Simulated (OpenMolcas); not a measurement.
# A workflow on C4H6 (1-butyne)

We compute the energy (singlet C4H6, HF/ANO-RCC-MB), then a single-point energy (singlet C4H6, CASSCF(2,2)/ANO-RCC-VDZP), then the energy (singlet C4H6, CASPT2(2,2)/ANO-RCC-VDZP), then the energy (singlet C4H6, CASPT2(2,2)/ANO-RCC-VDZP) of C4H6. 

Program for the calculation: OpenMolcas 26.06.

**1. The structure to begin with**

The species is C4H6 (10 atoms), meant as a singlet with charge 0. SMILES: `C#CCC`. The shape is that of a PBE0-D4/def2-TZVP optimisation.

Bond lengths: C1–C2 1.201 Å, C2–C3 1.453 Å, C3–C4 1.526 Å, C1–H5 1.064 Å, C3–H6 1.095 Å, C3–H7 1.095 Å, C4–H8 1.092 Å, C4–H9 1.091 Å, C4–H10 1.091 Å. Some angles: C1–C2–C3 178.8°, C2–C3–C4 112.8°, C2–C1–H5 179.7°, C2–C3–H6 108.8°, C2–C3–H7 108.8°, C4–C3–H6 110.0°, C4–C3–H7 110.0°, C3–C4–H8 110.4°, C3–C4–H9 110.8°, C3–C4–H10 110.8°.

**2. A single-point energy at HF/ANO-RCC-MB (DKH2) (run 1)**

Contents of struct.xyz:

```xyz
10

C     -0.710750     1.680210    -1.381330
C     -0.058400     0.889370    -0.756470
C      0.705410    -0.079680     0.011620
C     -0.176980    -0.989860     0.861700
H     -1.283760     2.383410    -1.937480
H      1.308110    -0.680710    -0.677310
H      1.415170     0.455960     0.650710
H      0.435830    -1.700320     1.420050
H     -0.763300    -0.406590     1.573470
H     -0.871330    -1.551790     0.235040
```

Contents of step1.input:

```
&GATEWAY
 COORD = struct.xyz
 BASIS = ANO-RCC-MB
 GROUP = NoSym

&SEWARD

&SCF
 PRORBITALS = 0
```

On the command line:

```sh
export MOLCAS_MEM=1860
pymolcas step1.input > step1.log
```

Log:

```text
--- Start Module: gateway ---
[...]
--- Stop Module: gateway /rc=_RC_ALL_IS_WELL_ ---
--- Start Module: seward ---
[...]
      Basis functions           26
--- Stop Module: seward /rc=_RC_ALL_IS_WELL_ ---
[...]
--- Start Module: scf ---
[...]
       Convergence after  10 Iterations
[...]
::    Total SCF energy                               -154.7763007492
[...]
      Total spin, S                                     0.0000000000
[...]
      Total electronic charge=   30.000000
      Total            charge=   -0.000000
[...]
      Dipole Moment (debye):
      Origin of the operator (angstrom)=   -0.0490    0.3051   -0.2572
                   X=  3.0513E-01               Y= -4.9956E-01               Z=  4.0272E-01           Total=  7.1053E-01
      Quadrupole Moment (debye*angstrom):
[...]
--- Stop Module: scf /rc=_RC_ALL_IS_WELL_ ---
[...]
```

It took 2.3 s on 1 thread of Arm Neoverse V2, shared host; peak memory 0.41 GiB.

**3. A single-point energy at CASSCF(2,2)/ANO-RCC-VDZP (DKH2, RICD fitting) (run 2)**

struct.xyz is that of step 2.

Contents of step2.inp:

```
* C4H6 CASSCF
&GATEWAY
Coord
struct.xyz
Basis
ANO-RCC-MB
Group
NoSym
&SEWARD
&RASSCF
FileOrb
$CurrDir/step1.ScfOrb
Spin
1
Nactel
2 0 0
Inactive
14
Ras2
2
OrbListing
Nothing
>>> COPY $Project.RunFile RUNFIL1
>>> COPY $Project.RasOrb INPORB
&GATEWAY
Coord
struct.xyz
Basis
ANO-RCC-VDZP
Group
NoSym
RICD
&SEWARD
>>> COPY $Project.RunFile RUNFIL2
&EXPBAS
&RASSCF
FileOrb
$Project.ExpOrb
Spin
1
Nactel
2 0 0
Inactive
14
Ras2
2
OrbListing
Nothing
OrbAppear
Compact
```

On the command line:

```sh
export MOLCAS_MEM=1860
pymolcas step2.inp > step2.log
```

Log:

```text
--- Start Module: gateway ---
[...]
      Basis functions           26
[...]
      Number of active orbitals                  2
[...]
      Spin quantum number                      0.0
[...]
      Active orbitals                            2
[...]
      Number of CSFs                             3
[...]
      Number of root(s) required                 1
[...]
      Convergence after 29 iterations
[...]
      printout of CI-coefficients larger than  0.05 for root  1
      energy=    -154.802266
      conf/sym  11     Coeff  Weight
             1  20   0.98386 0.96797
             3  02  -0.17896 0.03203
      Natural orbitals and occupation numbers for root  1
      sym 1:   1.935943   0.064057
      ************************************************************************************************************************
      *                                                    Final results                                                     *
[...]
::    RASSCF root number  1 Total energy:   -154.80226600
[...]
      Basis functions           86
[...]
      Convergence after 20 iterations
[...]
      Natural orbitals and occupation numbers for root  1
      sym 1:   1.943321   0.056679
      ************************************************************************************************************************
      *                                                    Final results                                                     *
[...]
::    RASSCF root number  1 Total energy:   -155.03384089
[...]
      Total electronic charge=   30.000000
      Total            charge=   -0.000000
[...]
      Dipole Moment (debye):
      Origin of the operator (angstrom)=   -0.0490    0.3051   -0.2572
                   X=  2.9775E-01               Y= -4.7911E-01               Z=  3.8582E-01           Total=  6.8342E-01
      Quadrupole Moment (debye*angstrom):
[...]
```

Wall time 8.4 s (1 thread of Arm Neoverse V2, shared host); peak memory 0.41 GiB.

**4. The energy at CASPT2(2,2)/ANO-RCC-VDZP (DKH2, RICD fitting, ipea shift 0.25 Eh, pt2 variant SS) (run 3)**

struct.xyz is that of step 3.

Contents of step3.input:

```
&GATEWAY
 Coord=struct.xyz
 Basis=ANO-RCC-VDZP
 Group=NoSym
 RICD

&SEWARD

&RASSCF
 FileOrb=$CurrDir/step2.RasOrb
 Spin=1
 Nactel=2 0 0
 Inactive=14
 Ras2=2
 OrbListing=Nothing
 OrbAppear=Compact

&CASPT2
 Imaginary=0.2
```

On the command line:

```sh
export MOLCAS_MEM=1860
pymolcas step3.input > step3.log
```

Log:

```text
--- Start Module: gateway ---
[...]
--- Stop Module: gateway /rc=_RC_ALL_IS_WELL_ ---
[...]
      Basis functions           86
[...]
--- Start Module: rasscf ---
[...]
      Number of active orbitals                  2
[...]
      Spin quantum number                      0.0
[...]
      Active orbitals                            2
[...]
      Number of CSFs                             3
[...]
      Number of root(s) required                 1
[...]
      Convergence after  4 iterations
[...]
      printout of CI-coefficients larger than  0.05 for root  1
      energy=    -155.033841
      conf/sym  11     Coeff  Weight
             1  20   0.98573 0.97166
             3  02  -0.16834 0.02834
      Natural orbitals and occupation numbers for root  1
      sym 1:   1.943322   0.056678
      ************************************************************************************************************************
      *                                                    Final results                                                     *
[...]
::    RASSCF root number  1 Total energy:   -155.03384089
[...]
      Total electronic charge=   30.000000
      Total            charge=   -0.000000
[...]
      Dipole Moment (debye):
      Origin of the operator (angstrom)=   -0.0490    0.3051   -0.2572
                   X=  2.9766E-01               Y= -4.7903E-01               Z=  3.8576E-01           Total=  6.8329E-01
      Quadrupole Moment (debye*angstrom):
[...]
--- Stop Module: rasscf /rc=_RC_ALL_IS_WELL_ ---
[...]
--- Start Module: caspt2 ---
[...]
      E2 (Variational):          -0.5281057889
      Total energy:            -155.5619466800
[...]
      Reference weight:           0.84195
[...]
::    CASPT2 Root  1     Total energy:   -155.56194668
[...]
--- Stop Module: caspt2 /rc=_RC_ALL_IS_WELL_ ---
[...]
```

Run time: 4.5 s. Hardware: 1 thread of Arm Neoverse V2, shared host; peak memory 0.083 GiB.

**5. The distorted shape: the energy at CASPT2(2,2)/ANO-RCC-VDZP (DKH2, RICD fitting, ipea shift 0.25 Eh, pt2 variant SS) (run 4)**

Contents of step4.input:

```
>>> EXPORT MOLCAS_PRINT=2
&GATEWAY
COORD
10
angstrom
C        0.612824       3.045469      -2.656440
C        1.265174       2.254629      -2.031580
C        2.028984       1.285579      -1.263490
C       -0.176980      -0.989860       0.861700
H        0.039814       3.748669      -3.212590
H        2.631684       0.684549      -1.952420
H        2.738744       1.821219      -0.624400
H        0.435830      -1.700320       1.420050
H       -0.763300      -0.406590       1.573470
H       -0.871330      -1.551790       0.235040
BASIS=ANO-RCC-VDZP
GROUP=NoSym
RICD
&SEWARD
&RASSCF
FILEORB=$CurrDir/step2.RasOrb
SPIN=1
NACTEL=2 0 0
INACTIVE=14
RAS2=2
ORBLISTING=Nothing
ORBAPPEAR=Compact
&CASPT2
IMAGINARY=0.2
```

On the command line:

```sh
export MOLCAS_MEM=1860
pymolcas step4.input > step4.log
```

Log:

```text
--- Start Module: gateway ---
[...]
--- Stop Module: gateway /rc=_RC_ALL_IS_WELL_ ---
[...]
      Basis functions           86
[...]
--- Start Module: rasscf ---
[...]
      Number of active orbitals                  2
[...]
      Spin quantum number                      0.0
[...]
      Active orbitals                            2
[...]
      Number of CSFs                             3
[...]
      Number of root(s) required                 1
[...]
      Convergence after 50 iterations
[...]
      printout of CI-coefficients larger than  0.05 for root  1
      energy=    -154.880502
      conf/sym  11     Coeff  Weight
             1  20  -0.76644 0.58743
             3  02   0.64232 0.41257
      Natural orbitals and occupation numbers for root  1
      sym 1:   1.174859   0.825141
      ************************************************************************************************************************
      *                                                    Final results                                                     *
[...]
::    RASSCF root number  1 Total energy:   -154.88050229
[...]
      Total electronic charge=   30.000000
      Total            charge=   -0.000000
[...]
      Dipole Moment (debye):
      Origin of the operator (angstrom)=    0.9067    1.2908   -1.1778
                   X=  2.1451E-01               Y= -2.3027E-01               Z=  1.7944E-01           Total=  3.6227E-01
      Quadrupole Moment (debye*angstrom):
[...]
--- Stop Module: rasscf /rc=_RC_ALL_IS_WELL_ ---
[...]
--- Start Module: caspt2 ---
[...]
      E2 (Variational):          -0.5199185204
      Total energy:            -155.4004208151
[...]
      Reference weight:           0.83260
[...]
::    CASPT2 Root  1     Total energy:   -155.40042082
[...]
--- Stop Module: caspt2 /rc=_RC_ALL_IS_WELL_ ---
[...]
```

Run time: 9.6 s. Hardware: 1 thread of Arm Neoverse V2, shared host; peak memory 0.083 GiB.

**6. All runs side by side**

```csv
run,level,integral approximation,active rule,partner,energy (Eh),dipole moment (D) of the reference,wall time
1,HF/ANO-RCC-MB (DKH2),none,–,base,-154.776301,0.71,2.3 s
2,"CASSCF(2,2)/ANO-RCC-VDZP (DKH2, RICD fitting)",RICD,frontier window,base,-155.033841,0.68,8.4 s
3,"CASPT2(2,2)/ANO-RCC-VDZP (DKH2, RICD fitting, ipea shift 0.25 Eh, pt2 variant SS)",RICD,frontier window,base,-155.561947,0.68,4.5 s
4,"CASPT2(2,2)/ANO-RCC-VDZP (DKH2, RICD fitting, ipea shift 0.25 Eh, pt2 variant SS)",RICD,frontier window,C3–C4 3.82 Å,–,–,9.6 s
```

**7. Summary of results**

| quantity | value |
| --- | --- |
| run 3, CASPT2(2,2)/ANO-RCC-VDZP: total energy | -155.56195 Eh |
| run 3, CASPT2(2,2)/ANO-RCC-VDZP: dipole moment (CASSCF density) | 0.68 D |

**Reading.** In run 1 the basis is minimal, so the values are rough. All runs together took 25 s, the longest 9.6 s. 1 of the 4 runs ended normally but are set aside, since settings or state are in doubt.
